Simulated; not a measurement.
**How the surface energy of the (100) face of fcc Ag moves with the method**

No measured value is used here.

Put these levels in order of the surface energy of the (100) face that they give for fcc Ag, smallest first: LDA, PBE, PBEsol.

PBE (0.83 J/m²), PBEsol (1.12 J/m²), LDA (1.30 J/m²)

Computed faces are unreconstructed. Each level is taken at its own relaxed cell. The program's density-functional and Hartree–Fock values are scalar-relativistic unless marked +SOC, with PAW data made under PBE.
